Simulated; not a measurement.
Input for the program: R-PBE0/def2-TZVPPD on H2O (SMILES O) with ghost functions, monomers drawn apart or pushed together. Files ending in .json are basis or fitting sets from the Basis Set Exchange.

Input:
```yaml
crystal:
  periodic: [false, false, false]
  atoms:
    - {symbol: O, position_ang: [0.13675347, 0.07344211, -0.50661807]}
    - {symbol: H, position_ang: [-0.67679926, 0.52212721, -0.75763626]}
    - {symbol: H, position_ang: [0.11647602, 0.04017528, 0.45891257]}
basis:
  gaussian:
    orbitals: def2-TZVPPD.json
    ghost_atoms:
      - {symbol: C, position_ang: [-0.30814478, -0.57715385, 2.56735484]}
      - {symbol: C, position_ang: [0.32018162, 0.59023544, 2.61755852]}
      - {symbol: H, position_ang: [-1.38763490, -0.64599530, 2.62917005]}
      - {symbol: H, position_ang: [0.23163880, -1.51096223, 2.46630041]}
      - {symbol: H, position_ang: [1.39979948, 0.65944369, 2.55973803]}
      - {symbol: H, position_ang: [-0.21994012, 1.52354867, 2.72234332]}
hamiltonian:
  xc: {name: PBE0}
scf: {lower_state_search: off}
```

It printed:

```
WARN dft: RAYON_NUM_THREADS=1 ignored (pool sized by the plan → 1); use --threads N
Functional definition: PBE0
these checks for a lower state are left out or cut short: stability, starts, cluster_reference, orbital_swaps, neighbouring_geometries, increment
integrals: 0.08 GiB planned
822 factors; their error is unknown
mean field: 0.88 GiB planned
mean field evaluation 1: about -2074.4799 eV, gradient 5.0e1 eV
mean field evaluation 2: about -2067.1794 eV, gradient 8.1e1 eV
mean field evaluation 4: about -2078.4885 eV, gradient 2.8e-1 eV
mean field evaluation 8: about -2078.4950 eV, gradient 2.2e-1 eV
mean field -2078.49507571 eV, -76.3832851778 hartree, gradient 7.6e-6 eV, S^2 0.000000; 0 other end points of the search recorded, 0 dependent functions left out
reference -2078.49510475 eV, -76.3832862451 hartree; 5, 5 occupied and 211, 211 virtual orbitals, 822 factors
Total energy: -2078.49510475 eV, -76.3832862451 hartree
Checks for a lower state left out: stability, starts, cluster_reference, orbital_swaps, neighbouring_geometries, increment
```

The run converged.

Cost: about 1.3 core-seconds (a rough figure).
